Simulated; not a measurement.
Input file for the program: R-B3LYP/def2-TZVPPD on CH4O (SMILES CO) with ghost functions, monomers drawn apart or pushed together. Files ending in .json are basis or fitting sets from the Basis Set Exchange.

Input:
```yaml
crystal:
  periodic: [false, false, false]
  atoms:
    - {symbol: C, position_ang: [0.35853575, 0.16298579, -0.04924378]}
    - {symbol: O, position_ang: [0.30316989, -1.01430710, 0.74658696]}
    - {symbol: H, position_ang: [0.23727688, -0.05768253, -1.11469419]}
    - {symbol: H, position_ang: [1.34422351, 0.59901340, 0.10437426]}
    - {symbol: H, position_ang: [-0.39573701, 0.89756779, 0.25229461]}
    - {symbol: H, position_ang: [-0.56022166, -1.42439580, 0.63417151]}
basis:
  gaussian:
    orbitals: def2-TZVPPD.json
    ghost_atoms:
      - {symbol: Ge, position_ang: [-0.39164948, 0.46583239, 6.23166829]}
      - {symbol: H, position_ang: [-0.19676179, -1.05061924, 6.34169499]}
      - {symbol: H, position_ang: [-1.62656008, 0.78112947, 5.37262590]}
      - {symbol: H, position_ang: [0.85027641, 1.13263206, 5.62865871]}
      - {symbol: H, position_ang: [-0.63082768, 1.04193203, 7.64162177]}
hamiltonian:
  xc: {name: B3LYP}
scf: {lower_state_search: off}
```

Program output:

```
Functional definition: B3LYP
[...]
these checks for a lower state are left out or cut short: stability, starts, cluster_reference, orbital_swaps, neighbouring_geometries, increment
integrals: 0.16 GiB planned
1170 factors; their error is unknown
mean field: 1.26 GiB planned
mean field evaluation 1: about -3145.0990 eV, gradient 5.3e1 eV
mean field evaluation 2: about -3137.3790 eV, gradient 8.3e1 eV
mean field evaluation 4: about -3150.5281 eV, gradient 3.7e0 eV
mean field evaluation 8: about -3150.5474 eV, gradient 3.4e-2 eV
mean field -3150.54742745 eV, -115.7804824410 hartree, gradient 5.0e-6 eV, S^2 0.000000; 0 other end points of the search recorded, 0 dependent functions left out
reference -3150.54765327 eV, -115.7804907398 hartree; 9, 9 occupied and 258, 258 virtual orbitals, 1170 factors
Total energy: -3150.54765327 eV, -115.7804907398 hartree
Checks for a lower state left out: stability, starts, cluster_reference, orbital_swaps, neighbouring_geometries, increment
```

The run converged.

Cost: very roughly 3 core-seconds.
